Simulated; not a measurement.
Consider the substitution at a C–C bond: `CC(C)S` + NH₃ → `CC(N)S` + CH₄.

Computed with an electronic-structure code on PBE0-D4/def2-TZVP structures; ΔE is electronic, products minus reactants. CCSD(T)/CBS is the MP2 limit (def2-TZVPP, def2-QZVPP) plus CCSD(T) − MP2 in def2-TZVPP, frozen cores. This one scheme is used for every species. DFT in def2-TZVPP. One conformer a species, not always the lowest.

| level | ΔE (kJ/mol) | difference from CCSD(T)/CBS |
| --- | --- | --- |
| CAM-B3LYP-D4 | 23.5 | -6.5 |
| ωB97M-V | 26.4 | -3.6 |
| PBE-QIDH | 28.4 | -1.6 |
| BLYP | 19.8 | -10.2 |
| BHLYP | 23.6 | -6.4 |
| CAM-B3LYP | 22.6 | -7.4 |
| LC-ωPBE | 26.3 | -3.7 |
| CCSD(T)/def2-TZVPP | 28.6 | -1.4 |
| HF/CBS(def2) | 24.0 | -6.0 |
| MP2/CBS(def2) | 32.7 | 2.7 |
| CCSD(T)/CBS | 30.0 | 0 |

Largest T1 diagnostic among the species: 0.010.

At CCSD(T), def2-SVP lies −6.8 kJ/mol from the extrapolated value and def2-TZVPP −1.4 kJ/mol. Leaving LDA and LC-ωPBE aside and taking each functional with its dispersion term where it has one, the values, not all of them listed here, spread over 6.9 kJ/mol, from BLYP-D4 to PBE-QIDH. From BLYP to BHLYP (50 % exact exchange), in def2-TZVPP and without D4, ΔE moves by +3.8 kJ/mol.

CCSD(T)/CBS has its own doubt, a few kJ/mol and more with outer-core shells, so smaller differences from it don't rank the levels.

Wall-clock times of runs on species here (4 to 12 atoms): BLYP-D4/def2-TZVPP single point (4 runs), 0.25 to 3 s each; PBE0-D4/def2-TZVP vibrational analysis (4 runs), 1.7 s to 3.2 min each. They ran on 2 to 4 threads of AMD EPYC 7R13 or Arm Neoverse V1 (where recorded). Some hosts were shared with other jobs. The program was a development build.
